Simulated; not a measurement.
Rock-salt EuSe

Calculation: rVV10 (plane waves, PAW).

Numerical settings: plane-wave cutoff 500 eV, spin-polarised with parallel moments, scalar-relativistic PAW data made under PBE.

Cell (relaxed at this level):

```
EuSe
1.0
    0.00000     3.05637     3.05637
    3.05637     0.00000     3.05637
    3.05637     3.05637     0.00000
Eu Se
1 1
Cartesian
  0.00000   0.00000   0.00000
  3.05637   3.05637   3.05637
```

```yaml
volume_per_atom: 28.55 Å³/atom
lattice_parameter_a: 6.113 Å
```

Note: the magnetic order was assumed, not searched for or taken from measurement; the 4f shell is treated without U or exact exchange, so its levels and filling can be wrong.

Spin–orbit coupling is not included.

Static lattice: no zero-point or thermal effects.

The program is a quantum-chemistry and plane-wave code.
